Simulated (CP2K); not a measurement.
**CHClF2 (difluorochloromethane) at HF/6-311+G(d,p)**

What is the vertical ionisation energy of CHClF2 (difluorochloromethane) at HF/6-311+G**? 

Program for the calculation: CP2K 2026.2.

2 further runs of the same task are left out: 2 that didn't finish.

### Step 1. The structure to begin with

CHClF2: 5 atoms, total charge 0, spin state singlet. SMILES: `FC(F)Cl`. The coordinates come from a PBE0-D4/def2-TZVP relaxation.

Bond lengths: F1–C2 1.334 Å, C2–F3 1.334 Å, C2–Cl4 1.763 Å, C2–H5 1.090 Å. Angles: F1–C2–F3 108.3°, F1–C2–Cl4 109.7°, F3–C2–Cl4 109.7°, F1–C2–H5 110.0°, F3–C2–H5 110.0°, Cl4–C2–H5 109.0°.

### Step 2. The energy at HF/6-311+G(d,p)

Input file molecule.inp:

```
&global
  project molecule
  run_type ENERGY
  print_level MEDIUM
&end global

&force_eval
  method Quickstep
  &dft
    basis_set_file_name ./6_311pgss.basis
    potential_file_name POTENTIAL
    charge 0
    multiplicity 1
    &qs
      method GAPW
      eps_default 1.0E-10
    &end qs
    &mgrid
      cutoff 280
      rel_cutoff 50
      ngrids 4
    &end mgrid
    &poisson
      periodic NONE
      poisson_solver MULTIPOLE
    &end poisson
    &scf
      scf_guess ATOMIC
      eps_scf 1.0E-07
      max_scf 150
      added_mos 5
      &diagonalization
        algorithm STANDARD
      &end diagonalization
      &mixing
        method DIRECT_P_MIXING
        alpha 0.4
      &end mixing
    &end scf
    &xc
      &xc_functional NONE
      &end xc_functional
      &hf
        fraction 1
        &screening
          eps_schwarz 1.0E-10
          screen_on_initial_p F
        &end screening
        &interaction_potential
          potential_type COULOMB
        &end interaction_potential
        &memory
          max_memory 1050
        &end memory
      &end hf
    &end xc
    &print
      &moments
        periodic F
        reference COM
        max_moment 1
      &end moments
      &mo ON
        energies T
        occupation_numbers T
        ndigits 6
        &each
          qs_scf 0
        &end each
        add_last NUMERIC
      &end mo
      &lowdin ON
      &end lowdin
      &hirshfeld OFF
      &end hirshfeld
    &end print
  &end dft
  &subsys
    &cell
      abc [angstrom] 11 10.4 10.6
      periodic NONE
    &end cell
    &coord
      F      0.038900    -0.568100     1.222300
      C      0.109400     0.023600     0.028300
      F      0.844200    -0.745900    -0.776900
      Cl    -1.511000     0.208900    -0.640800
      H      0.568600     1.007800     0.125800
    &end coord
    &topology
      &center_coordinates
      &end center_coordinates
    &end topology
    &kind F
      basis_set 6-311pGss
      potential ALL
      lebedev_grid 194
      radial_grid 100
    &end kind
    &kind C
      basis_set 6-311pGss
      potential ALL
      lebedev_grid 194
      radial_grid 100
    &end kind
    &kind Cl
      basis_set 6-311pGss
      potential ALL
      lebedev_grid 194
      radial_grid 100
    &end kind
    &kind H
      basis_set 6-311pGss
      potential ALL
      lebedev_grid 194
      radial_grid 100
    &end kind
  &end subsys
&end force_eval
```

Started as:

```sh
$ OMP_NUM_THREADS=1 cp2k.psmp -i molecule.inp -o molecule.out
```

Output:

```text
CP2K| version string:                                       CP2K version 2026.2
[...]
 GLOBAL| Method name                                                        CP2K
[...]
 GLOBAL| Run type                                                         ENERGY
[...]
 DFT| Spin restricted Kohn-Sham (RKS) calculation                            RKS
 DFT| Multiplicity                                                             1
[...]
 DFT| Charge                                                                   0
[...]
 QS| Method:                                                                GAPW
[...]
 QS| Density cutoff [a.u.]:                                                140.0
[...]
 QS| Relative density cutoff [a.u.]:                                        25.0
[...]
                             - Atoms:                                          5
[...]
                             - Spherical basis functions:                    102
[...]
 Number of electrons:                                                         42
[...]
     1 P_Mix/Diag. 0.40E+00   15.9     0.32462438      -697.6286653259 -6.98E+02
[...]
    17 DIIS/Diag.  0.15E-06    0.4     0.00000007      -696.8969324503  1.14E-13
  *** SCF run converged in    17 steps ***
[...]
  Overlap energy of the core charge distribution:               0.00000092530810
  Self energy of the core charge distribution:               -438.49242634422620
  Core Hamiltonian energy:                                   -282.03326777440270
  Hartree energy:                                             109.10218900791547
  Exchange-correlation energy:                                  0.00000000000000
  Hartree-Fock Exchange energy:                               -53.27644913495059
[...]
                     Mulliken Population Analysis
 #  Atom  Element  Kind  Atomic population                           Net charge
       1     F        1          9.132640                             -0.132640
       2     C        2          6.048043                             -0.048043
       3     F        1          9.132764                             -0.132764
       4     Cl       3         16.878336                              0.121664
       5     H        4          0.808217                              0.191783
 # Total charge                             42.000000                 -0.000000
[...]
  Dipole moment [Debye]
    X=  0.5002509E+00 Y=  0.1691929E+01 Z=  0.5117202E-01  Total=      1.7650763
 ENERGY| Total FORCE_EVAL ( QS ) energy [hartree]           -696.896932450274335
[...]
```

Wall time 24 s (1 thread of Arm Neoverse V1, shared host); peak memory 0.66 GiB.

### Step 3. The doublet cation at the same level

Input file job.inp:

```
&GLOBAL
  PROJECT job
  RUN_TYPE ENERGY
  PRINT_LEVEL MEDIUM
&END GLOBAL

&FORCE_EVAL
  METHOD QUICKSTEP
  &DFT
    BASIS_SET_FILE_NAME ./6_311pgss.basis
    POTENTIAL_FILE_NAME POTENTIAL
    CHARGE 1
    MULTIPLICITY 2
    SPIN_POLARIZED T
    &QS
      METHOD GAPW
      EPS_DEFAULT 1.0E-10
    &END QS
    &MGRID
      CUTOFF 280
      REL_CUTOFF 50
      NGRIDS 4
    &END MGRID
    &POISSON
      PERIODIC NONE
      POISSON_SOLVER MULTIPOLE
    &END POISSON
    &SCF
      SCF_GUESS ATOMIC
      EPS_SCF 1.0E-07
      MAX_SCF 100
      ADDED_MOS 5
      &DIAGONALIZATION
        ALGORITHM STANDARD
      &END DIAGONALIZATION
      &MIXING
        METHOD DIRECT_P_MIXING
        ALPHA 0.4
      &END MIXING
    &END SCF
    &XC
      &XC_FUNCTIONAL NONE
      &END XC_FUNCTIONAL
      &HF
        FRACTION 1
        &SCREENING
          EPS_SCHWARZ 1.0E-10
          SCREEN_ON_INITIAL_P F
        &END SCREENING
        &INTERACTION_POTENTIAL
          POTENTIAL_TYPE COULOMB
        &END INTERACTION_POTENTIAL
        &MEMORY
          MAX_MEMORY 1050
        &END MEMORY
      &END HF
    &END XC
    &PRINT
      &MOMENTS
        PERIODIC F
        REFERENCE COM
        MAX_MOMENT 1
      &END MOMENTS
      &MO ON
        ENERGIES T
        OCCUPATION_NUMBERS T
        NDIGITS 6
        &EACH
          QS_SCF 0
        &END EACH
        ADD_LAST NUMERIC
      &END MO
      &LOWDIN ON
      &END LOWDIN
      &HIRSHFELD OFF
      &END HIRSHFELD
    &END PRINT
  &END DFT
  &SUBSYS
    &CELL
      ABC [angstrom] 11 10.4 10.6
      PERIODIC NONE
    &END CELL
    &COORD
      F      5.872300     4.500950     6.299600
      C      5.942800     5.092650     5.105600
      F      6.677600     4.323150     4.300400
      Cl     4.322400     5.277950     4.436500
      H      6.402000     6.076850     5.203100
    &END COORD
    &KIND F
      BASIS_SET 6-311pGss
      POTENTIAL ALL
      LEBEDEV_GRID 194
      RADIAL_GRID 100
    &END KIND
    &KIND C
      BASIS_SET 6-311pGss
      POTENTIAL ALL
      LEBEDEV_GRID 194
      RADIAL_GRID 100
    &END KIND
    &KIND Cl
      BASIS_SET 6-311pGss
      POTENTIAL ALL
      LEBEDEV_GRID 194
      RADIAL_GRID 100
    &END KIND
    &KIND H
      BASIS_SET 6-311pGss
      POTENTIAL ALL
      LEBEDEV_GRID 194
      RADIAL_GRID 100
    &END KIND
  &END SUBSYS
&END FORCE_EVAL
```

Started as:

```sh
$ OMP_NUM_THREADS=1 cp2k.psmp job.inp > job.out
```

Output:

```text
CP2K| version string:                                       CP2K version 2026.2
[...]
 GLOBAL| Method name                                                        CP2K
[...]
 GLOBAL| Run type                                                         ENERGY
[...]
 DFT| Spin unrestricted (spin-polarized) Kohn-Sham calculation               UKS
 DFT| Multiplicity                                                             2
[...]
 DFT| Charge                                                                   1
[...]
 QS| Method:                                                                GAPW
[...]
 QS| Density cutoff [a.u.]:                                                140.0
[...]
 QS| Relative density cutoff [a.u.]:                                        25.0
[...]
                             - Atoms:                                          5
[...]
                             - Spherical basis functions:                    102
[...]
 Number of electrons:                                                         21
[...]
     1 P_Mix/Diag. 0.40E+00   16.1     0.15096623      -687.0926459467 -6.87E+02
[...]
    81 DIIS/Diag.  0.97E-05    0.7     0.00000003      -696.4668119486 -3.02E-11
  *** SCF run converged in    81 steps ***
[...]
  Overlap energy of the core charge distribution:               0.00000092530810
  Self energy of the core charge distribution:               -438.49242634422620
  Core Hamiltonian energy:                                   -282.40571413033746
  Hartree energy:                                             109.64063297369144
  Exchange-correlation energy:                                  0.00000000000000
  Hartree-Fock Exchange energy:                               -52.96499965907883
[...]
  Ideal and single determinant S**2 :                    0.750000       0.758121
[...]
                     Mulliken Population Analysis
 #  Atom  Element  Kind  Atomic population (alpha,beta) Net charge  Spin moment
       1     F        1         4.538203     4.524318    -0.062521     0.013885
       2     C        2         3.021668     3.075209    -0.096877    -0.053541
       3     F        1         4.538161     4.524336    -0.062497     0.013826
       4     Cl       3         8.548319     7.518785     0.932896     1.029534
       5     H        4         0.353649     0.357352     0.288999    -0.003704
 # Total charge and spin       21.000000    20.000000     1.000000     1.000000
[...]
  Dipole moment [Debye]
    X= -0.2802140E+01 Y=  0.3218552E+01 Z= -0.1416676E+01  Total=      4.4964472
 ENERGY| Total FORCE_EVAL ( QS ) energy [hartree]           -696.466811948569557
[...]
```

It took 74 s on 1 thread of Arm Neoverse V1, shared host; peak memory 0.69 GiB.

### Step 4. Results

At HF/6-311+G**:

| quantity | value |
| --- | --- |
| singlet CHClF2: total energy | -696.89693 Eh |
| singlet CHClF2: dipole moment | 1.77 D |
| singlet CHClF2: HOMO energy | -13.23 eV |
| singlet CHClF2: LUMO energy | 1.89 eV |
| singlet CHClF2: HOMO–LUMO gap | 15.12 eV |
| doublet cation: total energy | -696.46681 Eh |
| doublet cation: HOMO energy (highest over α and β) | -21.96 eV |
| doublet cation: LUMO energy (lowest over α and β) | -10.22 eV |
| doublet cation: ⟨S²⟩ | 0.758 |
| vertical ionisation energy (to the doublet cation) | 11.704 eV |

What this shows: Removing an electron at fixed nuclei costs 11.70 eV (1129 kJ/mol). −ε(HOMO) before ionisation, 13.23 eV, is 1.53 eV above this ionisation energy.
